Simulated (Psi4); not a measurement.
# AlH3S (SMILES [AlH2][SH]): CCSD(T)/def2-TZVP

What is the energy change on altering one bond length of AlH3S at CCSD(T)/def2-TZVP? Input form: a Python script.

The calculation is run with Psi4 1.11.

3 further runs of the same task are left out: 3 set aside as unsound or not needed.

## 1. The system as given

The species is AlH3S (5 atoms), meant as a singlet with charge 0. As SMILES, `[AlH2][SH]`. The coordinates come from a PBE0-D4/def2-TZVP relaxation.

Bond lengths: Al1–S2 2.181 Å, Al1–H3 1.579 Å, Al1–H4 1.581 Å, S2–H5 1.344 Å. Angles: Al1–S2–H5 93.7°, S2–Al1–H3 116.5°, S2–Al1–H4 118.9°, H3–Al1–H4 124.6°.

## 2. A single-point energy at CCSD(T)/def2-TZVP

run.py reads:

```python
import psi4

psi4.set_memory(1600000000)
psi4.set_num_threads(1)
psi4.core.set_output_file('alh3s.out', False)

m = psi4.geometry("""
0 1
Al    -0.616100    -0.064200    -0.181700
S      1.129100    -0.343100     1.096600
H     -1.981700    -0.650100     0.351100
H     -0.441100     0.696000    -1.556400
H      1.959700     0.287800     0.249000
symmetry c1
no_reorient
no_com
""")

psi4.set_options({
    'basis': 'def2-TZVP',
    'puream': True,
    'e_convergence': 1e-09,
    'd_convergence': 1e-08,
    'scf_type': 'pk',
    'num_frozen_docc': 10,
})

E = psi4.energy('ccsd(t)')
print(f'ccsd(t) energy: {E:.10f} Eh')
```

Command:

```sh
$ python run.py
```

alh3s.out:

```text
[...]
  Running in c1 symmetry.
[...]
  Nuclear repulsion =   73.814899731463512
[...]
  Multiplicity = 1
[...]
  Nalpha       = 16
  Nbeta        = 16
[...]
    Number of basis functions: 92
[...]
   @RHF iter   1:  -641.21311641645786   -5.98731e-01   3.01063e-03 DIIS/ADIIS
[...]
   @RHF iter  11:  -641.24807134256196   -3.41061e-12   2.62910e-09 DIIS
[...]
    Orbital Energies [Eh]
    ---------------------
    Doubly Occupied:
       1A    -91.942952     2A    -58.490819     3A     -8.949687
       4A     -6.631031     5A     -6.630173     6A     -6.629725
       7A     -4.906261     8A     -3.221464     9A     -3.219756
      10A     -3.218927    11A     -0.953835    12A     -0.576337
      13A     -0.531853    14A     -0.441983    15A     -0.424899
      16A     -0.386854
[...]
  @RHF Final Energy:  -641.24807134256196
   => Energetics <=
    Nuclear Repulsion Energy =             73.8148997314635125
    One-Electron Energy =               -1035.8128305005689072
    Two-Electron Energy =                 320.7498594265435372
    Total Energy =                       -641.2480713425618433
[...]
 Multipole Moments:
 ------------------------------------------------------------------------------------
     Multipole            Electronic (a.u.)      Nuclear  (a.u.)        Total (a.u.)
 ------------------------------------------------------------------------------------
 L = 1.  Multiply by 2.5417464519 to convert [e a0] to [Debye]
 Dipole X            :        -18.1958040           18.1285207           -0.0672833
 Dipole Y            :         11.5165485          -11.3204044            0.1961442
 Dipole Z            :        -27.2881011           26.8855115           -0.4025896
 Magnitude           :                                                    0.4528554
[...]
      * MP2 total energy                      = -641.498313102114821
[...]
      * CCSD total energy                     = -641.535220696046963
[...]
      * CCSD(T) total energy                  = -641.546009833976314
```

The script printed:

```text
ccsd(t) energy: -641.5460098340 Eh
```

Run time: 24 s. Hardware: 1 thread of Intel Xeon Platinum 8259CL at 2.50GHz (Skylake/Cascade Lake), shared host; peak memory 0.74 GiB.

## 3. The distorted shape at the same level

alh3s.xyz reads:

```xyz
5
AlH3S
Al     1.022579     0.638862    -0.821044
S      2.767779     0.359962     0.457256
H     -1.981700    -0.650100     0.351100
H      1.197579     1.399062    -2.195744
H      3.598379     0.990862    -0.390344
```

calc.py reads:

```python
import psi4

psi4.set_memory(1600000000)
psi4.set_num_threads(1)
psi4.set_output_file('alh3s.out', False)

with open('alh3s.xyz') as f:
    atoms = ''.join(f.readlines()[2:])
molecule = psi4.geometry('0 1\n' + atoms + 'symmetry c1')

psi4.set_options({
    'puream': True,
    'e_convergence': 1e-09,
    'd_convergence': 1e-08,
    'scf_type': 'pk',
    'num_frozen_docc': 10,
})

E = psi4.energy('ccsd(t)/def2-TZVP', molecule=molecule)
print('E =', round(E, 9))
for k, v in sorted(psi4.core.scalar_variables().items()):
    print(f'{k:45s} {v:18.10f}')
```

Command:

```sh
$ python calc.py
```

alh3s.out:

```text
[...]
  Running in c1 symmetry.
[...]
  Nuclear repulsion =   70.433047512402766
[...]
  Multiplicity = 1
[...]
  Nalpha       = 16
  Nbeta        = 16
[...]
    Number of basis functions: 92
[...]
   @RHF iter   1:  -641.01541358063685   -5.86994e-01   3.17392e-03 DIIS/ADIIS
[...]
   @RHF iter  11:  -641.07142529561952   -2.18279e-11   6.37069e-09 DIIS
[...]
    Orbital Energies [Eh]
    ---------------------
    Doubly Occupied:
       1A    -91.981672     2A    -58.584985     3A     -8.987685
       4A     -6.668827     5A     -6.668090     6A     -6.667525
       7A     -4.993040     8A     -3.307749     9A     -3.306167
      10A     -3.305442    11A     -0.988664    12A     -0.593899
      13A     -0.562574    14A     -0.461078    15A     -0.419640
      16A     -0.282158
[...]
  @RHF Final Energy:  -641.07142529561952
   => Energetics <=
    Nuclear Repulsion Energy =             70.4330475124027657
    One-Electron Energy =               -1027.4505567282676566
    Two-Electron Energy =                 315.9460839202453712
    Total Energy =                       -641.0714252956195196
[...]
 Multipole Moments:
 ------------------------------------------------------------------------------------
     Multipole            Electronic (a.u.)      Nuclear  (a.u.)        Total (a.u.)
 ------------------------------------------------------------------------------------
 L = 1.  Multiply by 2.5417464519 to convert [e a0] to [Debye]
 Dipole X            :          3.5479703           -1.9045003            1.6434700
 Dipole Y            :          0.7391601            0.1074264            0.8465865
 Dipole Z            :          0.1090649           -1.0199107           -0.9108459
 Magnitude           :                                                    2.0609082
[...]
      * MP2 total energy                      = -641.337035228017726
[...]
      * CCSD total energy                     = -641.400608798876760
[...]
      * CCSD(T) total energy                  = -641.419519211402303
```

On the terminal:

```text
E = -641.419519211
(T) CORRECTION ENERGY                              -0.0189104125
CC D1 DIAGNOSTIC                                    0.2026485147
CC D2 DIAGNOSTIC                                    0.5612630790
CC NEW D1 DIAGNOSTIC                                0.2026485147
CC T1 DIAGNOSTIC                                    0.0593590004
CCSD CORRELATION ENERGY                            -0.3291835033
CCSD DOUBLES ENERGY                                -0.3291835033
CCSD ITERATIONS                                    20.0000000000
CCSD OPPOSITE-SPIN CORRELATION ENERGY              -0.2813435783
CCSD SAME-SPIN CORRELATION ENERGY                  -0.0478399249
CCSD SINGLES ENERGY                                 0.0000000000
CCSD TOTAL ENERGY                                -641.4006087989
CCSD(T) CORRELATION ENERGY                         -0.3480939158
CCSD(T) TOTAL ENERGY                             -641.4195192114
CURRENT CORRELATION ENERGY                         -0.3480939158
CURRENT ENERGY                                   -641.4195192114
CURRENT REFERENCE ENERGY                         -641.0714252956
DD SOLVATION ENERGY                                 0.0000000000
HF KINETIC ENERGY                                 640.8087496868
HF POTENTIAL ENERGY                             -1281.8801749824
HF TOTAL ENERGY                                  -641.0714252956
HF VIRIAL RATIO                                     2.0004099126
MP2 CORRELATION ENERGY                             -0.2656099324
MP2 DOUBLES ENERGY                                 -0.2656099324
MP2 OPPOSITE-SPIN CORRELATION ENERGY               -0.2166439429
MP2 SAME-SPIN CORRELATION ENERGY                   -0.0489659895
MP2 SINGLES ENERGY                                 -0.0000000000
MP2 TOTAL ENERGY                                 -641.3370352280
NUCLEAR REPULSION ENERGY                           70.4330475124
ONE-ELECTRON ENERGY                             -1027.4505567283
PCM POLARIZATION ENERGY                             0.0000000000
PE ENERGY                                           0.0000000000
SCF ITERATION ENERGY                             -641.0714252956
SCF ITERATIONS                                     11.0000000000
SCF TOTAL ENERGY                                 -641.0714252956
TWO-ELECTRON ENERGY                               315.9460839202
```

It took 26 s on 1 thread of Intel Xeon Platinum 8259CL at 2.50GHz (Skylake/Cascade Lake), shared host; peak memory 0.74 GiB.

## 4. Results

Level: CCSD(T)/def2-TZVP, 10 core orbitals frozen.

| quantity | value |
| --- | --- |
| first shape: total energy | -641.54601 Eh |
| first shape: HOMO energy (Hartree–Fock orbitals) | -10.53 eV |
| first shape: LUMO energy (Hartree–Fock orbitals) | 1.27 eV |
| first shape: HOMO–LUMO gap (Hartree–Fock orbitals) | 11.79 eV |
| first shape: correlation energy (10 core orbitals frozen) | -297.9 mEh |
| first shape: (T) correction | -10.79 mEh |
| first shape: T1 diagnostic | 0.011 |
| distorted shape: total energy | -641.41952 Eh |
| distorted shape: HOMO energy (Hartree–Fock orbitals) | -7.68 eV |
| distorted shape: LUMO energy (Hartree–Fock orbitals) | -0.89 eV |
| distorted shape: HOMO–LUMO gap (Hartree–Fock orbitals) | 6.78 eV |
| distorted shape: correlation energy (10 core orbitals frozen) | -348.1 mEh |
| distorted shape: (T) correction | -18.91 mEh |
| distorted shape: T1 diagnostic | 0.059 |
| energy change with the Al1–H3 bond stretched from 1.579 to 3.473 Å | 3.442 eV |

In words: One bond (distorted shape) is far stretched, which a spin-restricted single reference describes badly; perturbation theory on it can break down and give far too much correlation. With the Al1–H3 bond stretched from 1.579 to 3.473 Å the energy rises by 3.44 eV (79 kcal/mol). The first shape isn't relaxed at this level, so the change isn't measured from a minimum. A restricted reference can't describe the breaking bond well at this length. The triples (first shape) make up 3.6 % of the correlation energy. The T1 diagnostic (distorted shape) of 0.059 is above the customary mark for such species, so a single reference may not serve. The triples (distorted shape) make up 5.4 % of the correlation energy.
